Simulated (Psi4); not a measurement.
# CH4OSi (SMILES CO[SiH]) at HF/3-21G

What is the energy change on altering one bond length of CH4OSi at HF/3-21G? 

The results are computed with Psi4 1.11.

### 1 The system as given

CH4OSi has 7 atoms, charge 0, and is taken as a singlet. As SMILES, `CO[SiH]`. Geometry: relaxed at PBE0-D4/def2-TZVP. This is one conformer, not always the lowest.

Bond lengths: C1–O2 1.410 Å, O2–Si3 1.639 Å, C1–H4 1.092 Å, C1–H5 1.095 Å, C1–H6 1.092 Å, Si3–H7 1.552 Å. Angles: C1–O2–Si3 130.6°, O2–C1–H4 109.2°, O2–C1–H5 110.9°, O2–C1–H6 109.2°, O2–Si3–H7 97.1°, H4–C1–H5 109.5°, H4–C1–H6 108.5°, H5–C1–H6 109.5°.

### 2 Energy and gradient at HF/3-21G

Input file job.json:

```json
{
  "schema_name": "qcschema_input",
  "schema_version": 1,
  "molecule": {
    "schema_name": "qcschema_molecule",
    "schema_version": 2,
    "symbols": ["C", "O", "Si", "H", "H", "H", "H"],
    "geometry": [-0.96829567, 0.91746203, -0.63967229, -0.83752662, -0.84376271, 1.35606747, 1.50592275, -2.62161705, 2.32417416, -2.44984095, 0.34166248, -1.9568114, 0.83866045, 1.03462505, -1.64160508, -1.45376631, 2.77317309, 0.12358809, 3.4803086, -1.73023324, 0.34789858],
    "molecular_charge": 0,
    "molecular_multiplicity": 1,
    "fix_symmetry": "c1",
    "fix_com": true,
    "fix_orientation": true
  },
  "driver": "gradient",
  "model": {
    "method": "scf",
    "basis": "3-21G"
  },
  "keywords": {
    "reference": "rhf",
    "puream": true,
    "e_convergence": 1e-09,
    "d_convergence": 1e-08,
    "scf_type": "pk"
  }
}
```

On the command line:

```console
$ psi4 --qcschema job.json -n 1 --memory 2200MB
```

stdout:

```text
[...]
  Running in c1 symmetry.
[...]
  Nuclear repulsion =  101.069904561138330
[...]
  Multiplicity = 1
[...]
  Nalpha       = 16
  Nbeta        = 16
[...]
    Number of basis functions: 39
[...]
   @RHF iter   1:  -401.76808816312115   -8.96431e-01   7.49990e-03 ADIIS/DIIS
[...]
   @RHF iter  11:  -401.80910071472681   -7.38964e-13   2.00560e-09 DIIS
[...]
    Orbital Energies [Eh]
    ---------------------
    Doubly Occupied:
       1A    -68.324520     2A    -20.460564     3A    -11.228961
       4A     -6.125983     5A     -4.218312     6A     -4.217699
       7A     -4.216341     8A     -1.359026     9A     -0.941919
      10A     -0.711648    11A     -0.632474    12A     -0.629533
      13A     -0.552651    14A     -0.463338    15A     -0.456917
      16A     -0.326656
[...]
  @RHF Final Energy:  -401.80910071472681
   => Energetics <=
    Nuclear Repulsion Energy =            101.0699045611383298
    One-Electron Energy =                -756.0249268144391408
    Two-Electron Energy =                 253.1459215385740436
    Total Energy =                       -401.8091007147268101
[...]
 Multipole Moments:
 ------------------------------------------------------------------------------------
     Multipole            Electronic (a.u.)      Nuclear  (a.u.)        Total (a.u.)
 ------------------------------------------------------------------------------------
 L = 1.  Multiply by 2.5417464519 to convert [e a0] to [Debye]
 Dipole X            :         -8.8924886            8.9882933            0.0958047
 Dipole Y            :         36.0280645          -35.5287408            0.4993236
 Dipole Z            :        -37.0507613           36.4220145           -0.6287468
 Magnitude           :                                                    0.8085946
[...]
  -Total Gradient:
     Atom            X                  Y                   Z
    ------   -----------------  -----------------  -----------------
       1        0.008369363189    -0.015541175801     0.014132631495
       2        0.006190554520    -0.001074434522    -0.001657949473
       3       -0.012617626503     0.015359764720    -0.011983780337
       4       -0.005698557906    -0.003127106304    -0.003510893069
       5        0.006666953135    -0.001113776947    -0.001899848197
       6       -0.002047397582     0.005803634026     0.004138365389
       7       -0.000863288854    -0.000306905180     0.000781474186
[...]
```

The result, in JSON:

```text
{
 "driver": "gradient",
 "model": {
  "method": "scf",
  "basis": "3-21G"
 },
 "success": true,
 "return_result": [0.00836936318861476, -0.015541175801442417, 0.014132631495332004, 0.006190554519586319, -0.0010744345219437998, -0.0016579494726314536, -0.012617626502859546, 0.015359764719886232, -0.011983780336531302, -0.005698557905612994, -0.0031271063035959445, -0.003510893069149451, 0.0066669531350416755, -0.0011137769474220648, -0.0018998481969879355, -0.002047397581780311, 0.005803634025742799, 0.004138365389101797, -0.0008632888537490474, -0.00030690518007985, 0.0007814741860889401],
 "properties": {
  "calcinfo_nbasis": 39,
  "calcinfo_nmo": 39,
  "calcinfo_nalpha": 16,
  "calcinfo_nbeta": 16,
  "calcinfo_natom": 7,
  "nuclear_repulsion_energy": 101.06990456113833,
  "return_energy": -401.8091007147268,
  "return_gradient": [0.00836936318861476, -0.015541175801442417, 0.014132631495332004, 0.006190554519586319, -0.0010744345219437998, -0.0016579494726314536, -0.012617626502859546, 0.015359764719886232, -0.011983780336531302, -0.005698557905612994, -0.0031271063035959445, -0.003510893069149451, 0.0066669531350416755, -0.0011137769474220648, -0.0018998481969879355, -0.002047397581780311, 0.005803634025742799, 0.004138365389101797, -0.0008632888537490474, -0.00030690518007985, 0.0007814741860889401],
  "scf_one_electron_energy": -756.0249268144391,
  "scf_two_electron_energy": 253.14592153857404,
  "scf_dipole_moment": [0.09580466717711111, 0.49932363141574854, -0.6287468368336349],
  "scf_total_energy": -401.8091007147268,
  "scf_total_gradient": [0.00836936318861476, -0.015541175801442417, 0.014132631495332004, 0.006190554519586319, -0.0010744345219437998, -0.0016579494726314536, -0.012617626502859546, 0.015359764719886232, -0.011983780336531302, -0.005698557905612994, -0.0031271063035959445, -0.003510893069149451, 0.0066669531350416755, -0.0011137769474220648, -0.0018998481969879355, -0.002047397581780311, 0.005803634025742799, 0.004138365389101797, -0.0008632888537490474, -0.00030690518007985, 0.0007814741860889401],
  "scf_iterations": 11
 }
}
```

It took 1.8 s on 1 thread of AMD EPYC 7R43 (Zen 3), shared host; peak memory 0.18 GiB.

### 3 The distorted shape: the energy at HF/3-21G

Input file run_ase.py:

```python
import numpy as np
from ase.calculators.psi4 import Psi4
from ase import Atoms

mol = Atoms(['C', 'O', 'Si', 'H', 'H', 'H', 'H'], positions=[
    [-0.990525, 0.454498, -0.073386],
    [-0.921325, -0.477502, 0.982714],
    [0.318775, -1.418302, 1.495014],
    [-1.774525, 0.149798, -0.770386],
    [0.443800, 0.547500, -0.868700],
    [-1.247425, 1.436498, 0.330514],
    [1.363575, -0.946602, 0.449214],
])
calc = Psi4(atoms=mol, method='scf', basis='3-21G', memory='2200MB', num_threads=1, charge=0, multiplicity=1, label='calc')
calc.psi4.set_options({'puream': True, 'e_convergence': 1e-09, 'd_convergence': 1e-08, 'scf_type': 'pk'})
mol.calc = calc

print(f'energy: {mol.get_potential_energy():.6f} eV')
```

On the command line:

```console
$ python run_ase.py
```

calc.dat:

```text
[...]
  Running in c1 symmetry.
[...]
  Nuclear repulsion =   99.458630554430599
[...]
  Multiplicity = 1
[...]
  Nalpha       = 16
  Nbeta        = 16
[...]
    Number of basis functions: 39
[...]
   @RHF iter   1:  -401.68544780317120   -1.08076e+00   7.35346e-03 ADIIS/DIIS
[...]
   @RHF iter  11:  -401.72800081243486   -3.52429e-12   5.44836e-09 DIIS
[...]
    Orbital Energies [Eh]
    ---------------------
    Doubly Occupied:
       1A    -68.327345     2A    -20.476444     3A    -11.277533
       4A     -6.128795     5A     -4.221107     6A     -4.220570
       7A     -4.219095     8A     -1.369079     9A     -0.923663
      10A     -0.694802    11A     -0.643621    12A     -0.624537
      13A     -0.517277    14A     -0.469299    15A     -0.413167
      16A     -0.327190
[...]
  @RHF Final Energy:  -401.72800081243486
   => Energetics <=
    Nuclear Repulsion Energy =             99.4586305544305986
    One-Electron Energy =                -752.6662131666196274
    Two-Electron Energy =                 251.4795817997541860
    Total Energy =                       -401.7280008124348569
[...]
 Multipole Moments:
 ------------------------------------------------------------------------------------
     Multipole            Electronic (a.u.)      Nuclear  (a.u.)        Total (a.u.)
 ------------------------------------------------------------------------------------
 L = 1.  Multiply by 2.5417464519 to convert [e a0] to [Debye]
 Dipole X            :         -0.1037181            0.0552228           -0.0484953
 Dipole Y            :         -3.2184889            3.6392391            0.4207502
 Dipole Z            :          3.8126717           -4.2801027           -0.4674310
 Magnitude           :                                                    0.6307728
[...]
```

The script printed:

```text
energy: -10931.575707 eV
```

Wall time 1.8 s (1 thread of AMD EPYC 7R43 (Zen 3), shared host); peak memory 0.19 GiB.

### 4 Summary of results

Level: HF/3-21G.

```
                                                         quantity          value
                                        first shape: total energy  -401.80910 Eh
                                       first shape: dipole moment         2.06 D
                                         first shape: HOMO energy       -8.89 eV
                                         first shape: LUMO energy        1.36 eV
                                       first shape: HOMO–LUMO gap       10.24 eV
                            first shape: largest force on an atom     1.194 eV/Å
                                    distorted shape: total energy  -401.72800 Eh
                                   distorted shape: dipole moment         1.60 D
                                     distorted shape: HOMO energy       -8.90 eV
                                     distorted shape: LUMO energy        1.28 eV
                                   distorted shape: HOMO–LUMO gap       10.18 eV
energy change with the C1–H5 bond stretched from 1.095 to 1.643 Å       2.207 eV
```

One bond (distorted shape) is far stretched, which a spin-restricted single reference describes badly; a broken-symmetry solution may lie lower. With the C1–H5 bond stretched from 1.095 to 1.643 Å the energy rises by 2.21 eV (51 kcal/mol). The first shape isn't relaxed at this level, so the change isn't measured from a minimum. A restricted reference can't describe the breaking bond well at this length. The largest force (first shape) is 1.19 eV/Å: the shape isn't a stationary point for this species at this level.
